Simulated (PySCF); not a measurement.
Electrostatic solvation of a mixed set.

All values: PBE0/pcSseg-1 (PySCF, non-relativistic), each on one gas-phase PBE0-D3(BJ)/def2-SVP geometry that isn't relaxed in the solvent. The solvent is an IEF-PCM continuum (van der Waals radii × 1.2). The model holds no explicit solvent molecules, cavitation or dispersion.

Problem. Order them by E(solvent) − E(gas) in chloroform (ε = 4.711), most negative first (kcal/mol).
A. `[OH:1][c:2]1[cH:3][cH:4][cH:5][c:6]([F:7])[cH:8]1` with H–O1–C2–C3 180°
B. `[CH2:1]=[CH:2][P@:3](=[O:4])([OH:5])[C:6]#[C:7][CH3:8]` with C1–C2–P3–O4 -5°, C2–P3–O5–H 137°
C. `N#P`
D. `[CH3:1][O:2][c:3]1[cH:4][p:5][c:6]([CH3:7])[o:8]1` with C1–O2–C3–C4 178°

Solution. B (-8.3), A (-4.7), C (-3.5), D (-3.0).

```csv
SMILES,charge,ΔE (kcal/mol),polarisation term (kcal/mol),HOMO shift (eV),dipole gas (D),dipole solvent (D),atoms
C=C[P@](=O)(O)C#CC,0,-8.3,-9.2,-0.15,3.28,4.00,15
Oc1cccc(F)c1,0,-4.7,-5.1,+0.02,0.89,1.11,13
N#P,0,-3.5,-4.4,+0.06,2.69,3.43,2
COc1cpc(C)o1,0,-3.0,-3.3,-0.07,2.85,3.49,15
```

The polarisation term is half the interaction of the solute with the induced surface charges.

Timing: 8 timed runs behind this (PBE0/pcSseg-1 NMR shielding; inputs of 2 to 15 atoms) took 1.1 to 32 s of wall time each (median 18 s), on one thread of Arm Neoverse V2 or Intel Xeon 6975P-C (where recorded). Some hosts were shared, so the times are rough.
